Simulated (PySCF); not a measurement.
An unknown is described by computed data only.

Elements present: C, H and P. Monoisotopic mass: 96.0129 u.

- Polarisability: 79.5 au [wB97X-D/def2-SVPD]
- XPS: P2p3/2 135.9, C1s 290.2 (×2), C1s 290.4, C1s 290.6 (×2), P1s 2149.4 eV [ΔSCF SCAN, pcX-2 on the ionised atom, pcseg-1 elsewhere, spin-free X2C, 2p3/2 from a spin–orbit splitting computed afterwards within the 2p shell]
- Triplet: lowest triplet excitation (Tamm–Dancoff): 3.34 eV [TDA wB97X-D/def2-SVPD]
- Rotational structure: rotational constants A, B, C: 5.174, 3.533, 2.100 GHz [GFN2-xTB]
- Dipole: 1.69 D [wB97X-D/def2-SVPD]
- UV, strongest line: among the 8 lowest singlet transitions: S7 at 6.82 eV (182 nm, f = 0.477) [TDDFT wB97X-D/def2-SVPD]
- UV, first state: lowest singlet excitation: 4.94 eV (251 nm, f = 0.002) [TDDFT wB97X-D/def2-SVPD]

Electronic properties: PySCF, gas phase, density fitting. Levels stand in brackets. Geometry: GFN2-xTB; no solvent, vibrations or thermal averaging.

Q: Which formula fits the mass and the elements?

A: C5H5P (calculated 96.0129). No other formula that holds each of these elements comes within 0.0003 u with a fitting electron parity and a possible valence count.

Q: Propose a structure and show how it fits.

A: Numbering: `[cH:1]1[cH:2][cH:3][p:4][cH:5][cH:6]1`. The core levels belong to: P2p3/2 135.9 eV, phosphorus bonded to 2 C [P4]; C1s 290.2 eV, aromatic CH carbon [C3/C5]; C1s 290.4 eV, aromatic CH carbon [C1]; C1s 290.6 eV, aromatic CH carbon [C2/C6]; P1s 2149.4 eV, phosphorus bonded to 2 C [P4]. The hole state at 290.4 eV has ⟨S²⟩ = 0.83 against 0.75, so that value is less sure. The hole state at 290.6 eV has ⟨S²⟩ = 0.84 against 0.75, so that value is less sure. The hole state at 290.2 eV has ⟨S²⟩ = 0.83 against 0.75, so that value is less sure. The optimised geometry has point group C2v and is an asymmetric top. Structure: `c1ccpcc1` (phosphabenzene). Computed isomers that give other values at the same levels: `CC#CP1C=C1` (rotational constant A: 9.098 GHz; this holds for the one conformer computed). The assignments are read from this structure; whether some other isomer fits the data as well wasn't checked.

Timing: 3 timed runs behind this (inputs of 11 atoms) took 16 to 26 s of wall time each, on one thread of Arm Neoverse V1 (where recorded). Among them: TDDFT wB97X-D/def2-SVPD, 16 s. Some hosts were shared with other jobs, which can slow a run.
